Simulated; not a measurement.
Basis-set extrapolation for `C/C=C\OC` (PBE0-D4/def2-TZVP geometry, frozen core, the Gaussian-basis code of the program). Multiplicity 1, RHF reference.

```tsv
	def2-TZVPP	def2-QZVPP
HF	-231.047566	-231.058496
MP2 correlation	-0.910961	-0.972650
CCSD(T) correlation	-0.992322	not run
```

Energies in hartree. Use E(X) = E(∞) + A·exp(−7.88·√X) for Hartree–Fock and E(X) = E(∞) + B·X^(−2.97) for correlation, with X = 3 and 4, and add CCSD(T) minus MP2 of the smaller set to the MP2 limit.

What is the CCSD(T) energy at the basis-set limit?

HF limit: -231.058496 + (-0.010930) × 0.13774 = -231.06000. MP2 limit: -0.972650 + (-0.061689) × 0.74074 = -1.01835. Higher-order term: -0.992322 − (-0.910961) = -0.08136. Total: -232.15971 hartree, 3.26 eV below CCSD(T)/def2-TZVPP.

Wall-clock times of runs on this molecule (13 atoms): PBE0-D4/def2-TZVPP single point, 0.9 s; PBE0-D4/def2-TZVP vibrational analysis, 59 s. They ran on 4 threads of AMD EPYC 9R45. The hosts were shared with other jobs. The program was a development build.
